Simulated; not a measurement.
Program: an electronic-structure code.

input.yaml

```yaml
crystal:
  periodic: [false, false, false]
  atoms:
    - { symbol: Si, position_ang: [-0.240868, -0.259722, -0.035543] }
    - { symbol: H, position_ang: [-0.542744, -0.462113, 1.402264] }
    - { symbol: Cl, position_ang: [1.841444, -0.173586, -0.264982] }
    - { symbol: H, position_ang: [-0.819592, 0.998082, -0.567899] }
    - { symbol: H, position_ang: [-0.696205, -1.427469, -0.837371] }
    - { symbol: F, position_ang: [0.984685, 2.054629, 1.590448] }
    - { symbol: H, position_ang: [1.63568, 1.576379, 1.130384] }
basis:
  gaussian: { orbitals: def2-SVP }
hamiltonian:
  xc: pbe0
  dispersion: d4
neb:
  order_check: false
  images: 0
  f_tol: 0.03
  max_iterations: 8
  initial_path: linear
  final_atoms:
    - { symbol: Si, position_ang: [0.01393122, 0.4518988, -0.65591284] }
    - { symbol: H, position_ang: [0.81343166, -0.25736727, 3.06728815] }
    - { symbol: Cl, position_ang: [1.87520498, -0.22951714, -1.1732258] }
    - { symbol: H, position_ang: [-0.60400331, 1.11455119, -1.82879528] }
    - { symbol: H, position_ang: [-0.79001909, -0.67131977, -0.11903141] }
    - { symbol: F, position_ang: [0.17770239, 1.56022048, 0.51388007] }
    - { symbol: H, position_ang: [0.67615215, 0.3377337, 2.61309812] }
```

Run as:

```bash
$ dft run input.yaml --threads 1 --pin off --max-ram 2048MiB --backend cpu --events-out ev --progress --plain --runs-dir out
```

Does this input run?

The program refused the input.

```
Error: invalid value for `neb.images`: must be ≥ 1; got 0
```

The PBE0-D4/def2-SVP path search behind this (7 atoms in its input) lasted 0.03 s of wall time on one thread of Arm Neoverse V1. The host was shared, so the time is rough. The program was a development build.
